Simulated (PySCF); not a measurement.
Gas-phase reaction: 2 CH3CCl3 ⇌ 6 Cl + C4H6 (cyclic)

Energies from PySCF (xtb for GFN2), thermal terms from the rigid-rotor harmonic-oscillator model, ideal gas at 1 bar. † marks an energy on the PBE0/def2-TZVP geometry and frequencies; other levels use their own. CCSD(T) freezes the core. 6-31G* has spherical d functions here. Open shells (unrestricted): Cl (multiplicity 2, electronic degeneracy 6); the rest are closed-shell singlets. GFN2 has no spin-polarisation term. Spin-orbit splitting is ignored; it lowers the true energy and changes the entropy of Cl. B3LYP is the form with VWN-RPA correlation. CCSD(T) isn't extrapolated to the basis-set limit; its ΔH°(298 K) is 1015.5 kJ in def2-SVP and 1121.8 kJ in def2-TZVPP. The harmonic model lacks anharmonicity and excited electronic states, which grow with temperature; levels with a mode under 35 cm⁻¹ are left out. Internal rotation in CH3CCl3 is treated as a harmonic vibration of one conformer, which makes the entropy rough.

ΔH° and ΔS° at 298 K: B3LYP/def2-TZVP† 1080 kJ, 633 J/K; CCSD(T)/def2-SVP† 1015 kJ, 633 J/K; CCSD(T)/def2-TZVPP† 1122 kJ, 633 J/K; GFN2-xTB 1231 kJ, 618 J/K; HF/6-31G* 594 kJ, 640 J/K; HF/def2-TZVP† 633 kJ, 633 J/K.

Question: With the heat capacities included, give log10 K (1 bar) at 500, 1400, 1800, 2000, 2500 K from B3LYP/def2-TZVP†, CCSD(T)/def2-SVP†, CCSD(T)/def2-TZVPP†, GFN2-xTB, HF/6-31G*, HF/def2-TZVP†.

Answer: 
```tsv
T (K)	B3LYP/def2-TZVP†	CCSD(T)/def2-SVP†	CCSD(T)/def2-TZVPP†	GFN2-xTB	HF/6-31G*	HF/def2-TZVP†
500	-79.8	-73.0	-84.1	-96.3	-28.6	-33.1
1400	-7.3	-4.9	-8.9	-13.9	11.3	9.3
1800	1.6	3.4	0.3	-3.8	16.1	14.5
2000	4.7	6.3	3.6	-0.3	17.8	16.3
2500	10.2	11.6	9.4	6.1	20.9	19.6
```
